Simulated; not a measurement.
Compare A (`SCC1CO1`) with its isomer B (`C1CSCO1`).

Isolated molecules relaxed with PBE0-D4/def2-TZVP; ΔE leaves out vibrations. CCSD(T)/CBS adds triple-zeta CCSD(T) − MP2 to the extrapolated MP2 energy (def2 sets, frozen cores). DFT in def2-TZVPP. B3LYP here is the variant with VWN-RPA as its local correlation; programs differ in this. One conformer a species, not always the lowest.

(1) Which is lower in electronic energy at CCSD(T)/CBS, and by how much? (Estimate.)

(2) Give E(B) − E(A) in kJ/mol with MP2/def2-TZVPP, B3LYP, B2PLYP, HF/def2-TZVPP, LDA (SPW92), ωB97M-V, CCSD(T)/def2-TZVPP. (An estimate is asked.)

(3) Does the order hold for the free energy at 298.15 K (harmonic terms from PBE0-D4)? (Estimate.)

Largest T1 diagnostic: 0.012.

Answers

(1) The program gave: B, by 81.4 kJ/mol.

(2) Computed: MP2/def2-TZVPP -78.8, B3LYP -74.7, B2PLYP -77.5, HF/def2-TZVPP -79.3, LDA (SPW92) -89.1, ωB97M-V -79.1, CCSD(T)/def2-TZVPP -79.2. None reverses the order clearly.

(3) Computed: Yes: G(B) − G(A) = -67.0 kJ/mol, for one conformer each.

The D4 term adds −4.4 kJ/mol with B3LYP and −1.9 kJ/mol with PBE0; it sums over pairs of atoms, weighted by their polarisabilities, and B3LYP, whose exchange is more repulsive, gets the larger term. From PBE to PBE0 (25 % exact exchange), in def2-TZVPP and without D4, E(B) − E(A) moves by −6.0 kJ/mol.

Wall-clock times of runs on species here (11 atoms): PBE0-D4/def2-TZVPP single point (2 runs), 2.8 to 5.5 s each; wB97M-V/def2-TZVPP single point (2 runs), 11 to 14 s each; PBE0-D4/def2-TZVP relaxation (2 runs), 21 to 33 s each; CCSD(T)/def2-TZVPP single point (2 runs), 2.5 to 3.2 min each. They ran on 4 threads of Arm Neoverse V1. The hosts were shared with other jobs. The program was a development build.
